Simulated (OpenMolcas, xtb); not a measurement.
C2H3F2 (SMILES [CH2]C(F)F): methods side by side

The species is C2H3F2 (7 atoms), meant as a doublet with charge 0. SMILES: `[CH2]C(F)F`. The shape is that of a PBE0-D4/def2-TZVP optimisation. This is one conformer, not always the lowest.

```xyz
7

C    -0.4680    0.7431   -0.0251
C     0.3488   -0.4831   -0.0095
F     0.4999   -0.9444    1.2628
F    -0.2458   -1.4664   -0.7389
H    -1.0574    0.9780   -0.8997
H    -0.3760    1.4517    0.7854
H     1.3597   -0.3469   -0.4209
```

Quantity: the energy change with the C2–F4 bond stretched from 1.361 to 2.042 Å, in eV. The values are calculated.

| level | kind | program | value (eV) | CPU time (all runs) |
| --- | --- | --- | --- | --- |
| GFN-FF | force field | xtb | 1.31 | – |
| GFN0-xTB | semi-empirical | xtb | 1.44 | – |
| UHF/def2-SVPD | Hartree–Fock | OpenMolcas | 2.91 | 48 s |
| USVWN5/def2-SVPD | LDA | OpenMolcas | 2.44 | 1.7 min |
| U-revPBE/def2-SVPD | GGA | OpenMolcas | 1.93 | 2.7 min |
| UTPSS/def2-SVPD | meta-GGA | OpenMolcas | 2.09 | 4.4 min |
| UB3LYP/def2-SVPD | global hybrid | OpenMolcas | 2.33 | 2.7 min |

The first shape isn't each level's own minimum. The values span 1.31 to 2.91 eV. Spin contamination of the reference (⟨S²⟩ at least 0.1 too high) touches UHF/def2-SVPD. Times are those of the runs behind each value, whatever else they computed, on shared processors of several kinds: orders of magnitude only.

Hardware for the timed runs behind this: one thread of Arm Neoverse V1 or Arm Neoverse V2. The hosts were shared with other jobs.
